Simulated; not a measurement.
The input, for the program:

```yaml
crystal:
  periodic: [false, false, false]
  atoms:
    - {symbol: C, position_ang: [0.000000, 0.008232, 0.574259]}
    - {symbol: Li, position_ang: [0.000000, 0.008232, -1.334756]}
    - {symbol: H, position_ang: [0.000000, 0.713155, 1.109336]}
    - {symbol: H, position_ang: [0.000000, -0.867928, 1.239314]}
basis:
  gaussian: {orbitals: 6-31G}
magnetization: {spin_polarized: false, initial_magnetization: 2}
correlation: {active_space: {window: {electrons: 3, orbitals: 7}, fixed_orbitals: true}}
```

```sh
$ dft run in.yaml --threads 1 --pin off --events-out ev --progress --plain --max-ram 2393MiB
```

(1) One thing in this input was set wrong on purpose, beside settings that are merely unusual. What is the gravest fault, and what does the program do?

Results:

(1) Multiplicity of wrong parity. How the run ends: refused.
```
Error: a molecule whose nuclei and cores have a total charge of 11 cannot have a net charge of 0 together with 2 unpaired electrons
```

Cost: the run behind this (4 atoms in its input) lasted 0.03 s of wall time on one thread of Arm Neoverse V1. The host was shared, and the program was a development build.
